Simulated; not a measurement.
# C3H4O2 (SMILES O=C/C=C\O): levels of theory compared

Wanted: a comparison of 5 runs (HF/def2-SVP, CAM-B3LYP/STO-3G, r2SCAN/STO-3G, PBE0/def2-SVP, wB97X/6-311G**) of C3H4O2. 

Program for the calculation: unnamed code.

2 further runs of the same task are left out: 1 that didn't finish, 1 set aside as unsound or not needed.

### Step 1. The molecule

C3H4O2: 9 atoms, total charge 0, spin state singlet. As SMILES, `O=C/C=C\O`. Geometry: relaxed at PBE0-D4/def2-TZVP. This is one conformer, not always the lowest.

Bond lengths: O1–C2 1.235 Å, C2–C3 1.428 Å, C3–C4 1.361 Å, C4–O5 1.306 Å, C2–H6 1.103 Å, C3–H7 1.080 Å, C4–H8 1.088 Å, O5–H9 1.010 Å. Angles: O1–C2–C3 123.3°, C2–C3–C4 118.6°, C3–C4–O5 123.5°, O1–C2–H6 118.9°, C3–C2–H6 117.8°, C2–C3–H7 120.8°, C4–C3–H7 120.6°, C3–C4–H8 122.4°, O5–C4–H8 114.1°, C4–O5–H9 105.2°.

### Step 2. Energy and forces at HF/def2-SVP (run 1)

input.yaml

```yaml
crystal:
  periodic: [false, false, false]
  atoms:
    - symbol: O
      position_ang: [-0.705100, 1.593700, 0.176500]
    - symbol: C
      position_ang: [0.445800, 1.145900, 0.180700]
    - symbol: C
      position_ang: [0.748800, -0.238600, 0.008600]
    - symbol: C
      position_ang: [-0.279100, -1.113300, -0.170200]
    - symbol: O
      position_ang: [-1.534500, -0.755100, -0.193000]
    - symbol: H
      position_ang: [1.287900, 1.843400, 0.323800]
    - symbol: H
      position_ang: [1.771200, -0.587100, 0.019200]
    - symbol: H
      position_ang: [-0.119600, -2.180300, -0.307200]
    - symbol: H
      position_ang: [-1.526800, 0.245100, -0.055400]
basis:
  gaussian:
    orbitals: def2-SVP
accuracy: high
total_charge: 0
output: {forces: true, orbitals: {seedname: orbitals}}
magnetization:
  spin_polarized: false
hamiltonian:
  xc: hf
```

Started as:

```sh
$ dft run input.yaml --threads 1 --pin off --max-ram 2610MiB --events-out events.jsonl --progress --plain --runs-dir runs
```

The program printed:

```text
Warning: RAYON_NUM_THREADS=1 ignored (pool sized by the plan → 1); use --threads N
Functional definition: HF
  name "HF"
  exchange = exact_x
  correlation = 0
2151 factors; integrals over basis functions are off by at most 3.4e-9 eV
mean field evaluation 1: about -7219.4179 eV, gradient 3.8e1 eV
mean field evaluation 2: about -7219.4262 eV, gradient 3.8e1 eV
mean field evaluation 4: about -7222.6352 eV, gradient 4.7e0 eV
mean field evaluation 8: about -7222.7079 eV, gradient 4.6e-1 eV
mean field -7222.71044049 eV, -265.4297129589 hartree, gradient 2.4e-8 eV, S^2 0.000000; 0 other end points of the search recorded, 0 dependent functions left out
the calculation of the forces begins
reference -7222.71044049 eV, -265.4297129589 hartree; 19, 19 occupied and 71, 71 virtual orbitals, 2151 factors
Total energy: -7222.71044049 eV, -265.4297129589 hartree
Atom 0 at    -0.705100     1.593700     0.176500 Å, force     1.983038    -0.537167     0.039028 eV/Å
Atom 1 at     0.445800     1.145900     0.180700 Å, force    -1.673858     1.316711     0.084544 eV/Å
Atom 2 at     0.748800    -0.238600     0.008600 Å, force    -0.042393    -0.743077    -0.105482 eV/Å
Atom 3 at    -0.279100    -1.113300    -0.170200 Å, force    -0.557504     0.274719     0.007358 eV/Å
Atom 4 at    -1.534500    -0.755100    -0.193000 Å, force     0.901889     1.062196     0.197318 eV/Å
Atom 5 at     1.287900     1.843400     0.323800 Å, force    -0.194947    -0.124534    -0.027396 eV/Å
Atom 6 at     1.771200    -0.587100     0.019200 Å, force    -0.040701     0.016540     0.000198 eV/Å
Atom 7 at    -0.119600    -2.180300    -0.307200 Å, force     0.035342     0.124510     0.018469 eV/Å
Atom 8 at    -1.526800     0.245100    -0.055400 Å, force    -0.410867    -1.389898    -0.214037 eV/Å
Dipole moment:     0.565747    -0.322740    -0.012037 e Å
```

Wall time 5.1 s (1 thread of Arm Neoverse V1, shared host).

### Step 3. Energy and forces at CAM-B3LYP/STO-3G (run 2)

in.yaml

```yaml
crystal:
  periodic: [false, false, false]
  atoms:
    - {symbol: O, position_ang: [-0.705100, 1.593700, 0.176500]}
    - {symbol: C, position_ang: [0.445800, 1.145900, 0.180700]}
    - {symbol: C, position_ang: [0.748800, -0.238600, 0.008600]}
    - {symbol: C, position_ang: [-0.279100, -1.113300, -0.170200]}
    - {symbol: O, position_ang: [-1.534500, -0.755100, -0.193000]}
    - {symbol: H, position_ang: [1.287900, 1.843400, 0.323800]}
    - {symbol: H, position_ang: [1.771200, -0.587100, 0.019200]}
    - {symbol: H, position_ang: [-0.119600, -2.180300, -0.307200]}
    - {symbol: H, position_ang: [-1.526800, 0.245100, -0.055400]}
basis:
  gaussian:
    orbitals: STO-3G
hamiltonian:
  xc: {name: CAM-B3LYP}
accuracy: high
output: {forces: true, orbitals: {seedname: orbitals}}
```

Started as:

```sh
$ dft run in.yaml --threads 1 --pin off --max-ram 2610MiB --events-out events.jsonl --progress --plain --runs-dir runs
```

The program printed:

```text
Warning: RAYON_NUM_THREADS=1 ignored (pool sized by the plan → 1); use --threads N
[... 18 lines left out ...]
Total energy: -7169.35116492 eV, -263.4687957499 hartree
[... 9 lines left out ...]
Dipole moment:     0.221862    -0.131651    -0.005454 e Å
```

Wall time 4.5 s (1 thread of Arm Neoverse V1, shared host).

Run 3 isn't shown in full; the table further down has it.

### Step 4. Energy and gradient at PBE0/def2-SVP (run 4)

job.yaml

```yaml
crystal:
  periodic: [false, false, false]
  atoms:
    - {symbol: O, position_ang: [-0.705100, 1.593700, 0.176500]}
    - {symbol: C, position_ang: [0.445800, 1.145900, 0.180700]}
    - {symbol: C, position_ang: [0.748800, -0.238600, 0.008600]}
    - {symbol: C, position_ang: [-0.279100, -1.113300, -0.170200]}
    - {symbol: O, position_ang: [-1.534500, -0.755100, -0.193000]}
    - {symbol: H, position_ang: [1.287900, 1.843400, 0.323800]}
    - {symbol: H, position_ang: [1.771200, -0.587100, 0.019200]}
    - {symbol: H, position_ang: [-0.119600, -2.180300, -0.307200]}
    - {symbol: H, position_ang: [-1.526800, 0.245100, -0.055400]}
basis:
  gaussian:
    orbitals: def2-SVP
accuracy: high
output: {forces: true, orbitals: {seedname: orbitals}}
hamiltonian:
  xc: {name: PBE0}
total_charge: 0
```

Started as:

```sh
$ dft run job.yaml --threads 1 --pin off --max-ram 2610MiB --events-out events.jsonl --progress --plain --runs-dir runs
```

The program printed (excerpt; [...] marks lines left out):

```text
Warning: RAYON_NUM_THREADS=1 ignored (pool sized by the plan → 1); use --threads N
Functional definition: PBE0
  name "PBE0"
[...]
2151 factors; integrals over basis functions are off by at most 3.4e-9 eV
[...]
mean field -7256.18673952 eV, -266.6599442572 hartree, gradient 4.7e-8 eV, S^2 0.000000; 0 other end points of the search recorded, 0 dependent functions left out
[...]
reference -7256.18674158 eV, -266.6599443330 hartree; 19, 19 occupied and 71, 71 virtual orbitals, 2151 factors
Total energy: -7256.18674158 eV, -266.6599443330 hartree
Atom 0 at    -0.705100     1.593700     0.176500 Å, force    -0.081076    -0.011390    -0.006677 eV/Å
Atom 1 at     0.445800     1.145900     0.180700 Å, force    -0.254904     0.063077    -0.006004 eV/Å
Atom 2 at     0.748800    -0.238600     0.008600 Å, force     0.137449     0.094341     0.019798 eV/Å
Atom 3 at    -0.279100    -1.113300    -0.170200 Å, force    -0.523643     0.131534    -0.010638 eV/Å
Atom 4 at    -1.534500    -0.755100    -0.193000 Å, force     0.082258    -0.075830    -0.005665 eV/Å
Atom 5 at     1.287900     1.843400     0.323800 Å, force     0.249683     0.204095     0.042697 eV/Å
Atom 6 at     1.771200    -0.587100     0.019200 Å, force     0.335171    -0.115323     0.003512 eV/Å
Atom 7 at    -0.119600    -2.180300    -0.307200 Å, force     0.063937    -0.355253    -0.045525 eV/Å
Atom 8 at    -1.526800     0.245100    -0.055400 Å, force    -0.008877     0.064748     0.008502 eV/Å
Dipole moment:     0.436533    -0.284893    -0.014197 e Å
```

Run time: 11 s. Hardware: 1 thread of Arm Neoverse V1, shared host.

### Step 5. Energy and gradient at wB97X/6-311G(d,p) (run 5)

molecule.yaml

```yaml
crystal:
  periodic: [false, false, false]
  atoms:
    - {symbol: O, position_ang: [-0.705100, 1.593700, 0.176500]}
    - {symbol: C, position_ang: [0.445800, 1.145900, 0.180700]}
    - {symbol: C, position_ang: [0.748800, -0.238600, 0.008600]}
    - {symbol: C, position_ang: [-0.279100, -1.113300, -0.170200]}
    - {symbol: O, position_ang: [-1.534500, -0.755100, -0.193000]}
    - {symbol: H, position_ang: [1.287900, 1.843400, 0.323800]}
    - {symbol: H, position_ang: [1.771200, -0.587100, 0.019200]}
    - {symbol: H, position_ang: [-0.119600, -2.180300, -0.307200]}
    - {symbol: H, position_ang: [-1.526800, 0.245100, -0.055400]}
basis:
  gaussian:
    orbitals: 6-311G_st__st_.json
total_charge: 0
hamiltonian:
  xc: {name: wB97X}
accuracy: high
output:
  forces: true
  orbitals: {seedname: orbitals}
```

The basis set 6-311G** is read from a file made from the Basis Set Exchange's data (not shown).

Started as:

```sh
$ dft run molecule.yaml --threads 1 --pin off --max-ram 2610MiB --events-out events.jsonl --progress --plain --runs-dir runs
```

The program printed:

```text
Warning: RAYON_NUM_THREADS=1 ignored (pool sized by the plan → 1); use --threads N
[... 30 lines left out ...]
Total energy: -7269.61444275 eV, -267.1534032493 hartree
[... 9 lines left out ...]
Dipole moment:     0.468823    -0.284261    -0.012279 e Å
```

Run time: 39 s. Hardware: 1 thread of Arm Neoverse V1, shared host; peak memory 0.59 GiB.

### Step 6. The series

```tsv
run	level	energy (Eh)	dipole moment (D)	HOMO energy (eV)	LUMO energy (eV)	wall time
1	HF/def2-SVP	-265.429713	3.13	-9.94	2.33	5.1 s
2	CAM-B3LYP/STO-3G	-263.468796	1.24	-5.69	2.74	4.5 s
3	r2SCAN/STO-3G	-263.517225	1.18	-3.25	0.53	7.2 s
4	PBE0/def2-SVP	-266.659944	2.50	-7.34	-1.59	11 s
5	wB97X/6-311G**	-267.153403	2.63	-9.59	0.61	39 s
```

### Step 7. Results

```
                       quantity          value
            run 5: total energy  -267.15340 Eh
           run 5: dipole moment         2.63 D
             run 5: HOMO energy       -9.59 eV
             run 5: LUMO energy        0.61 eV
           run 5: HOMO–LUMO gap       10.20 eV
run 5: largest force on an atom     0.375 eV/Å
```

In words: The dipole moment (its size) runs from 1.18 D (r2SCAN/STO-3G) to 3.13 D (HF/def2-SVP). The two ends differ in method and basis. The HOMO–LUMO gap runs from 3.78 eV (r2SCAN/STO-3G) to 12.27 eV (HF/def2-SVP). Totals of different functionals can't be ranked against each other. In runs 2, 3 the basis is minimal, so the values are rough. All runs together took 67 s, the longest 39 s.
